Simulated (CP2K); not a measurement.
# C3H3N (Z-propargylimine) at PBE/def2-SVPD

Aim: the energy change on altering one bond length of C3H3N (Z-propargylimine) at PBE/def2-SVPD, from 2 runs. 

The calculation is run with CP2K 2026.2.

2 further runs of the same task are left out: 2 that didn't finish.

## 1. The molecule

The species is C3H3N (7 atoms), meant as a singlet with charge 0. SMILES: `[H]/N=C\C#C`. The coordinates come from a PBE0-D4/def2-TZVP relaxation.

Bond lengths: N2–C3 1.269 Å, C3–C4 1.430 Å, C4–C5 1.202 Å, H1–N2 1.021 Å, C3–H6 1.092 Å, C5–H7 1.065 Å. Angles: N2–C3–C4 126.0°, C3–C4–C5 179.5°, N2–C3–H6 118.1°, C4–C3–H6 115.9°, H1–N2–C3 110.5°, C4–C5–H7 179.6°.

## 2. A single-point energy at PBE/def2-SVPD

molecule.xyz

```xyz
7

H      0.042980    -1.921630     0.276790
N      0.571870    -1.414880     0.988450
C      0.520410    -0.165300     0.774280
C     -0.170650     0.476280    -0.301020
C     -0.748370     1.024920    -1.201350
H      1.046470     0.497080     1.464630
H     -1.262700     1.503530    -2.001770
```

calc.inp

```
&GLOBAL
 PROJECT_NAME calc
 RUN_TYPE ENERGY
 PRINT_LEVEL MEDIUM
&END
&FORCE_EVAL
 METHOD QS
 &DFT
  BASIS_SET_FILE_NAME ./def2_svpd.basis
  POTENTIAL_FILE_NAME POTENTIAL
  ! Quickstep
  &QS
   METHOD GAPW
   EPS_DEFAULT 1.0E-10
  &END
  &MGRID
   CUTOFF 280
   REL_CUTOFF 50
   NGRIDS 4
  &END
  &POISSON
   PERIODIC NONE
   POISSON_SOLVER MULTIPOLE
  &END
  ! SCF settings
  &SCF
   SCF_GUESS ATOMIC
   EPS_SCF 1.0E-07
   MAX_SCF 150
   ADDED_MOS 5
   &DIAGONALIZATION
    ALGORITHM STANDARD
   &END
   &MIXING
    METHOD BROYDEN_MIXING
    ALPHA 0.4
    NBUFFER 4
   &END
  &END
  &XC
   &XC_FUNCTIONAL
    &GGA_X_PBE
    &END
    &GGA_C_PBE
    &END
   &END
  &END
  ! extra output
  &PRINT
   &MOMENTS
    PERIODIC F
    REFERENCE COM
    MAX_MOMENT 1
   &END
   &MO ON
    ENERGIES T
    OCCUPATION_NUMBERS T
    NDIGITS 6
    &EACH
     QS_SCF 0
    &END
    ADD_LAST NUMERIC
   &END
   &LOWDIN ON
   &END
   &HIRSHFELD OFF
   &END
  &END
 &END
 ! structure
 &SUBSYS
  ! vacuum box
  &CELL
   ABC 10.9 12 12.1
   PERIODIC NONE
  &END
  &TOPOLOGY
   COORD_FILE_NAME molecule.xyz
   COORD_FILE_FORMAT XYZ
   &CENTER_COORDINATES
   &END
  &END
  &KIND H
   BASIS_SET def2-SVPD
   POTENTIAL ALL
   LEBEDEV_GRID 194
   RADIAL_GRID 100
  &END
  &KIND N
   BASIS_SET def2-SVPD
   POTENTIAL ALL
   LEBEDEV_GRID 194
   RADIAL_GRID 100
  &END
  &KIND C
   BASIS_SET def2-SVPD
   POTENTIAL ALL
   LEBEDEV_GRID 194
   RADIAL_GRID 100
  &END
 &END
&END
```

The run is started by

```bash
$ OMP_NUM_THREADS=1 cp2k.psmp -i calc.inp > calc.out 2>&1
```

The log of the run, shortened:

```text
CP2K| version string:                                       CP2K version 2026.2
[...]
 GLOBAL| Method name                                                        CP2K
[...]
 GLOBAL| Run type                                                         ENERGY
[...]
 DFT| Spin restricted Kohn-Sham (RKS) calculation                            RKS
 DFT| Multiplicity                                                             1
[...]
 DFT| Charge                                                                   0
[...]
 FUNCTIONAL| GGA_X_PBE:
[...]
 FUNCTIONAL| GGA_C_PBE:
[...]
 QS| Method:                                                                GAPW
[...]
 QS| Density cutoff [a.u.]:                                                140.0
[...]
 QS| Relative density cutoff [a.u.]:                                        25.0
[...]
                             - Atoms:                                          7
[...]
                             - Spherical basis functions:                    104
[...]
 Number of electrons:                                                         28
[...]
     1 NoMix/Diag. 0.40E+00    1.4     3.61409644      -171.0815019543 -1.71E+02
[...]
    40 Broy./Diag. 0.40E+00    1.7     0.00000005      -170.4446172968  5.20E-09
  *** SCF run converged in    40 steps ***
[...]
  Overlap energy of the core charge distribution:               0.00007060548570
  Self energy of the core charge distribution:               -139.36923847694641
  Core Hamiltonian energy:                                    -27.86113665889900
  Hartree energy:                                              54.05513482920890
  Exchange-correlation energy:                                 -9.59603086553523
[...]
                     Mulliken Population Analysis
 #  Atom  Element  Kind  Atomic population                           Net charge
       1     H        1          0.959046                              0.040954
       2     N        2          7.122834                             -0.122834
       3     C        3          5.802798                              0.197202
       4     C        3          4.632572                              1.367428
       5     C        3          7.120837                             -1.120837
       6     H        1          1.260715                             -0.260715
       7     H        1          1.101199                             -0.101199
 # Total charge                             28.000000                  0.000000
[...]
  Dipole moment [Debye]
    X= -0.9683169E+00 Y=  0.1306384E+01 Z= -0.1550170E+01  Total=      2.2466202
 ENERGY| Total FORCE_EVAL ( QS ) energy [hartree]           -170.444617296818393
[...]
```

Run time: 68 s. Hardware: 1 thread of Arm Neoverse V1, shared host; peak memory 1.2 GiB.

## 3. The distorted shape

run.inp

```
&GLOBAL
    PROJECT run
    RUN_TYPE ENERGY
    PRINT_LEVEL MEDIUM
&END GLOBAL

&FORCE_EVAL
    METHOD Quickstep
    &DFT
        BASIS_SET_FILE_NAME ./def2_svpd.basis
        POTENTIAL_FILE_NAME POTENTIAL
        ! Quickstep
        &QS
            METHOD GAPW
            EPS_DEFAULT 1.0E-10
        &END QS
        &MGRID
            CUTOFF 280
            REL_CUTOFF 50
            NGRIDS 4
        &END MGRID
        &POISSON
            PERIODIC NONE
            POISSON_SOLVER MULTIPOLE
        &END POISSON
        ! self-consistent field
        &SCF
            SCF_GUESS ATOMIC
            EPS_SCF 1.0E-07
            MAX_SCF 40
            &OT
                MINIMIZER CG
                PRECONDITIONER FULL_SINGLE_INVERSE
            &END OT
            &OUTER_SCF
                EPS_SCF 1.0E-07
                MAX_SCF 10
            &END OUTER_SCF
        &END SCF
        &XC
            &XC_FUNCTIONAL
                &GGA_X_PBE
                &END GGA_X_PBE
                &GGA_C_PBE
                &END GGA_C_PBE
            &END XC_FUNCTIONAL
        &END XC
        ! extra output
        &PRINT
            &MOMENTS
                PERIODIC F
                REFERENCE COM
                MAX_MOMENT 1
            &END MOMENTS
            &MO_CUBES
                NLUMO 3
                NHOMO -1
                WRITE_CUBE F
            &END MO_CUBES
            &LOWDIN ON
            &END LOWDIN
            &HIRSHFELD OFF
            &END HIRSHFELD
        &END PRINT
    &END DFT
    &SUBSYS
        &CELL
            ABC 11.5 12 12.9
            PERIODIC NONE
        &END CELL
        &COORD
            H     -0.588291    -2.716484    -0.551628
            N     -0.059401    -2.209734     0.160032
            C     -0.110861    -0.960154    -0.054138
            C     -0.801921    -0.318574    -1.129438
            C     -1.379641     0.230066    -2.029768
            H      1.046470     0.497080     1.464630
            H     -1.893971     0.708676    -2.830188
        &END COORD
        &TOPOLOGY
            &CENTER_COORDINATES
            &END CENTER_COORDINATES
        &END TOPOLOGY
        &KIND H
            BASIS_SET def2-SVPD
            POTENTIAL ALL
            LEBEDEV_GRID 194
            RADIAL_GRID 100
        &END KIND
        &KIND N
            BASIS_SET def2-SVPD
            POTENTIAL ALL
            LEBEDEV_GRID 194
            RADIAL_GRID 100
        &END KIND
        &KIND C
            BASIS_SET def2-SVPD
            POTENTIAL ALL
            LEBEDEV_GRID 194
            RADIAL_GRID 100
        &END KIND
    &END SUBSYS
&END FORCE_EVAL
```

The run is started by

```bash
$ OMP_NUM_THREADS=1 cp2k.psmp -i run.inp > run.out 2>&1
```

The log of the run, shortened:

```text
CP2K| version string:                                       CP2K version 2026.2
[...]
 GLOBAL| Method name                                                        CP2K
[...]
 GLOBAL| Run type                                                         ENERGY
[...]
 DFT| Spin restricted Kohn-Sham (RKS) calculation                            RKS
 DFT| Multiplicity                                                             1
[...]
 DFT| Charge                                                                   0
[...]
 FUNCTIONAL| GGA_X_PBE:
[...]
 FUNCTIONAL| GGA_C_PBE:
[...]
 QS| Method:                                                                GAPW
[...]
 QS| Density cutoff [a.u.]:                                                140.0
[...]
 QS| Relative density cutoff [a.u.]:                                        25.0
[...]
                             - Atoms:                                          7
[...]
                             - Spherical basis functions:                    104
[...]
 Number of electrons:                                                         28
[...]
     1 OT CG       0.80E-01    1.6     0.49163996      -154.4520673774 -1.54E+02
[...]
     6 OT CG       0.52E-02    1.6     0.00000008      -170.2921973915  1.51E-12
  *** SCF run converged in     6 steps ***
[...]
  Overlap energy of the core charge distribution:               0.00006976820181
  Self energy of the core charge distribution:               -139.36923847694641
  Core Hamiltonian energy:                                    -28.26479495611902
  Hartree energy:                                              54.42457818695790
  Exchange-correlation energy:                                 -9.39026268070715
[...]
  Dipole moment [Debye]
    X= -0.1845301E+01 Y=  0.8011555E-01 Z= -0.2681914E+01  Total=      3.2564111
[...]
 HOMO - LUMO gap [eV] :    1.966319
 ENERGY| Total FORCE_EVAL ( QS ) energy [hartree]           -170.292197391467056
[...]
```

It took 5.3 min on 1 thread of Arm Neoverse V1, shared host; peak memory 0.89 GiB.

## 4. What came out

At PBE/def2-SVPD:

```
                                                         quantity          value
                                        first shape: total energy  -170.44462 Eh
                                       first shape: dipole moment         2.25 D
                                         first shape: HOMO energy       -6.58 eV
                                         first shape: LUMO energy       -2.62 eV
                                       first shape: HOMO–LUMO gap        3.96 eV
                                    distorted shape: total energy  -170.29220 Eh
                                   distorted shape: dipole moment         3.26 D
                                     distorted shape: HOMO energy       -6.17 eV
                                     distorted shape: LUMO energy       -4.20 eV
                                   distorted shape: HOMO–LUMO gap        1.97 eV
energy change with the C3–H6 bond stretched from 1.092 to 2.402 Å       4.148 eV
```

What this shows: One bond (distorted shape) is far stretched, which a spin-restricted single reference describes badly; a broken-symmetry solution may lie lower. With the C3–H6 bond stretched from 1.092 to 2.402 Å the energy rises by 4.15 eV (400 kJ/mol). The first shape isn't relaxed at this level, so the change isn't measured from a minimum. A restricted reference can't describe the breaking bond well at this length.
